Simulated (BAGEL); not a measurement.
# HF/3-21G (density fitting with qzvpp-jkfit) run of SO2 (sulfur dioxide)

Aim: the vertical ionisation energy of SO2 (sulfur dioxide) at HF/3-21G (density fitting with qzvpp-jkfit), from 2 runs. 

The results are computed with BAGEL 1.2.2.

8 further runs of the same task are left out: 4 that didn't finish, 4 set aside as unsound or not needed.

### Step 1. Starting point

SO2: 3 atoms, total charge 0, spin state singlet. As SMILES, `O=S=O`. The coordinates come from a GFN2-xTB relaxation.

Bond lengths: O1–S2 1.434 Å, S2–O3 1.434 Å. Angles: O1–S2–O3 116.4°.

### Step 2. A single-point energy at HF/3-21G (density fitting with qzvpp-jkfit)

Input file hf.json:

```json
{ "bagel": [

{
  "title": "molecule",
  "basis": "3-21g",
  "df_basis": "qzvpp-jkfit",
  "angstrom": "true",
  "geometry": [
    { "atom": "O", "xyz": [      -0.970250,       0.629650,      -0.459050 ] },
    { "atom": "S", "xyz": [       0.280030,       0.371410,       0.194090 ] },
    { "atom": "O", "xyz": [       0.690220,      -1.001060,       0.264960 ] }
  ]
},

{ "title": "hf" },

{ "title": "print", "file": "orbitals.molden", "orbitals": "true" }

]}
```

The run is started by

```bash
$ BAGEL_NUM_THREADS=1 BAGEL hf.json > hf.out
```

The log of the run:

```text
* using 1 threads per process

  ===============================================================
  ===============================================================

  *** Geometry ***

  { "atom" : "O", "xyz" : [     -1.833507,      1.189866,     -0.867479 ] },
  { "atom" : "S", "xyz" : [      0.529180,      0.701863,      0.366777 ] },
  { "atom" : "O", "xyz" : [      1.304327,     -1.891729,      0.500702 ] },

  Number of auxiliary basis functions:      282

  Since a DF basis is specified, we compute 2- and 3-index integrals:
    o Being stored without compression. Storage requirement is 0.002 GB

  Number of basis functions:       31
  Number of electrons      :       32

    * METHOD: MOLECULE                             0.04

  *** RHF ***

  === Nuclear Repulsion ===
   108.3565788854

      * DIIS with orbital gradients will be used.

  === RHF iteration (3-21g) ===
      0       -544.05370607          0.04515511           0.01
      1       -544.16039968          0.03285000           0.01
      2       -544.24753208          0.00158454           0.01
      3       -544.24826090          0.00041286           0.01
      4       -544.24832112          0.00008545           0.01
      5       -544.24832329          0.00004120           0.01
      6       -544.24832345          0.00001658           0.01
      7       -544.24832348          0.00000386           0.01
      8       -544.24832348          0.00000086           0.01
      9       -544.24832348          0.00000019           0.01
     10       -544.24832348          0.00000006           0.01
     11       -544.24832348          0.00000002           0.01
     12       -544.24832348          0.00000001           0.01
     13       -544.24832348          0.00000001           0.01
    * SCF iteration converged.

    * Permanent dipole moment:
           (   -0.603332,    -0.800423,    -0.418195) a.u.

    * METHOD: HF                                   0.11

    * METHOD: PRINT                                0.00

  ===============================================================
```

Run time: 0.32 s. Hardware: 1 thread of Arm Neoverse V2, shared host.

### Step 3. The doublet cation, same level

Input file job.json:

```json
{ "bagel" : [

{
  "title" : "molecule",
  "basis" : "3-21g",
  "df_basis" : "qzvpp-jkfit",
  "angstrom" : true,
  "geometry" : [
    { "atom" : "O", "xyz" : [   -0.970250,    0.629650,   -0.459050 ] },
    { "atom" : "S", "xyz" : [    0.280030,    0.371410,    0.194090 ] },
    { "atom" : "O", "xyz" : [    0.690220,   -1.001060,    0.264960 ] }
  ]
},
{
  "title" : "uhf",
  "charge" : 1,
  "nopen" : 1
},
{
  "title" : "print",
  "file" : "orbitals.molden",
  "orbitals" : true
}

]}
```

The run is started by

```bash
$ BAGEL_NUM_THREADS=1 BAGEL job.json > job.out
```

The log of the run:

```text
* using 1 threads per process

  ===============================================================
  ===============================================================

  *** Geometry ***

  { "atom" : "O", "xyz" : [     -1.833507,      1.189866,     -0.867479 ] },
  { "atom" : "S", "xyz" : [      0.529180,      0.701863,      0.366777 ] },
  { "atom" : "O", "xyz" : [      1.304327,     -1.891729,      0.500702 ] },

  Number of auxiliary basis functions:      282

  Since a DF basis is specified, we compute 2- and 3-index integrals:
    o Being stored without compression. Storage requirement is 0.002 GB

  Number of basis functions:       31
  Number of electrons      :       32

    * METHOD: MOLECULE                             0.04

  *** Open-shell HF ***

  === Nuclear Repulsion ===
   108.3565788854

      * DIIS with orbital gradients will be used.

  === UHF iteration (3-21g) ===
      0       -543.58670798          0.08350010           0.01
      1       -543.69792359          0.07438310           0.01
      2       -543.74367386          0.06192679           0.01
      3       -543.82079828          0.00252990           0.01
      4       -543.82250831          0.00177569           0.01
      5       -543.82343719          0.00079912           0.01
      6       -543.82367859          0.00029149           0.01
      7       -543.82371478          0.00026040           0.01
      8       -543.82372567          0.00006918           0.01
      9       -543.82373441          0.00003346           0.01
     10       -543.82373721          0.00002871           0.01
     11       -543.82373785          0.00002665           0.01
     12       -543.82373760          0.00002473           0.01
     13       -543.82373778          0.00002217           0.01
     14       -543.82373815          0.00001795           0.01
     15       -543.82373875          0.00002257           0.01
     16       -543.82373901          0.00000616           0.01
     17       -543.82373897          0.00000299           0.01
     18       -543.82373898          0.00000190           0.01
     19       -543.82373899          0.00000077           0.01
     20       -543.82373900          0.00000041           0.01
     21       -543.82373900          0.00000035           0.01
     22       -543.82373900          0.00000015           0.01
     23       -543.82373900          0.00000008           0.01
     24       -543.82373900          0.00000008           0.01
     25       -543.82373900          0.00000008           0.01
     26       -543.82373900          0.00000008           0.01
     27       -543.82373900          0.00000007           0.01
     28       -543.82373900          0.00000006           0.01
     29       -543.82373900          0.00000006           0.01
     30       -543.82373900          0.00000004           0.01
     31       -543.82373900          0.00000004           0.01
     32       -543.82373900          0.00000003           0.01
     33       -543.82373900          0.00000003           0.01
     34       -543.82373900          0.00000003           0.01
     35       -543.82373900          0.00000003           0.01
     36       -543.82373900          0.00000003           0.01
     37       -543.82373900          0.00000003           0.01
     38       -543.82373900          0.00000003           0.01
     39       -543.82373900          0.00000003           0.01
     40       -543.82373900          0.00000003           0.01
     41       -543.82373900          0.00000002           0.01
     42       -543.82373900          0.00000002           0.01
     43       -543.82373900          0.00000002           0.01
     44       -543.82373900          0.00000002           0.01
     45       -543.82373900          0.00000002           0.01
     46       -543.82373900          0.00000002           0.01
     47       -543.82373900          0.00000001           0.01
     48       -543.82373900          0.00000001           0.01
    * SCF iteration converged.

    * S^2 (UHF) is 0.8121

    * Permanent dipole moment:
           (   -0.498620,    -0.661525,    -0.345617) a.u.

    * METHOD: UHF                                  0.56

    * METHOD: PRINT                                0.00

  ===============================================================
```

It took 0.76 s on 1 thread of Arm Neoverse V2, shared host.

### Step 4. Summary of results

Level: HF/3-21G (density fitting with qzvpp-jkfit).

```
                                          quantity          value
                         singlet SO2: total energy  -544.24832 Eh
                        singlet SO2: dipole moment         2.76 D
                          singlet SO2: HOMO energy      -12.75 eV
                          singlet SO2: LUMO energy        0.22 eV
                        singlet SO2: HOMO–LUMO gap       12.97 eV
                      doublet cation: total energy  -543.82374 Eh
                              doublet cation: ⟨S²⟩          0.812
vertical ionisation energy (to the doublet cation)      11.554 eV
```

**Reading.** Removing an electron at fixed nuclei costs 11.55 eV (1115 kJ/mol). −ε(HOMO) before ionisation, 12.75 eV, is 1.19 eV above this ionisation energy.
